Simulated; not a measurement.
Born–Oppenheimer molecular dynamics of C4H5ClO (11 atoms, charge 0, multiplicity 1). It starts from a relaxed structure.

All numbers below come from UKS PBE/STO-3G.

| Quantity | Value |
| --- | --- |
| ensemble | NVT, Nosé–Hoover chain |
| time step | 2 fs |
| steps asked | 73 |
| set temperature | 400 K |
| thermostat | time constant 100 fs, chain length 5 |
| seed | 761602 |

First frame:

```xyz
11
Properties=species:S:1:pos:R:3
C -0.489 -1.293 -0.727
C -0.117 -0.129 -0.132
C 1.042 -0.020 0.864
C -0.925 1.114 -0.505
O -1.874 1.193 -1.310
Cl -0.333 2.664 0.425
H 0.035 -2.241 -0.519
H -1.333 -1.323 -1.439
H 0.679 0.350 1.843
H 1.803 0.697 0.498
H 1.512 -1.011 1.002
```

(1) What does the run give?

(2) What happens to the structure?

(3) How do temperature and energy run in time?

Answers

(1) The run went to its last step.

| Property | Result |
| --- | --- |
| steps done | 73 |
| time covered | 146 fs |
| mean temperature over the second half | 242 K |
| spread of the potential energy over the second half | 5.6 meV per atom |
| mean potential energy of the second half above the start | 36.6 meV per atom |

The conserved energy wandered by up to 10.8 meV per atom (net 7.6 meV per atom), which is poor conservation. The mean temperature of the second half is 39 % below the set value. A step of 2 fs is long for free X–H stretches (periods near 10 fs) and can bias their spread and the temperature. A run of 0.15 ps of so small a system gives no equilibrium averages. Limits of this set-up: minimal basis.

(2) The same pairs are bonded in the first frame and the last. Pairs count as bonded within 1.25 times the sum of covalent radii (0.12 Å more for H–H). Another seed would give other details.

(3) 
```
time (fs)  T (K)  potential energy less start (eV)  conserved less start (meV/atom)
      0.0    400                             0.000                             0.00
      4.0    236                             0.247                             5.05
      8.0    174                             0.339                             6.85
     12.0    138                             0.402                             8.74
     16.0    171                             0.366                             8.78
     20.0    207                             0.280                             4.64
     24.0    221                             0.229                             1.31
     28.0    227                             0.244                             3.18
     32.0    203                             0.303                             5.75
     36.0    175                             0.346                             6.40
     40.0    159                             0.372                             6.77
     44.0    275                             0.208                             3.70
     48.0    238                             0.257                             3.84
     52.0    218                             0.296                             4.83
     56.0    212                             0.307                             4.69
     60.0    149                             0.416                             7.40
     64.0    180                             0.406                             9.28
     68.0    183                             0.390                             7.60
     72.0    234                             0.306                             4.71
     76.0    248                             0.292                             4.16
     80.0    223                             0.327                             3.96
     84.0    226                             0.353                             6.04
     88.0    267                             0.328                             7.21
     92.0    220                             0.380                             6.08
     96.0    159                             0.482                             8.23
    100.0    200                             0.465                            10.34
    104.0    244                             0.390                             7.27
    108.0    281                             0.333                             5.03
    112.0    265                             0.388                             7.46
    116.0    259                             0.399                             7.08
    120.0    253                             0.395                             5.30
    124.0    228                             0.451                             7.11
    128.0    189                             0.531                             9.61
    132.0    284                             0.429                             9.73
    136.0    287                             0.412                             7.69
    140.0    285                             0.376                             3.61
    144.0    316                             0.378                             6.45
```

Run time: 5 min on 1 CPU thread of a shared host.
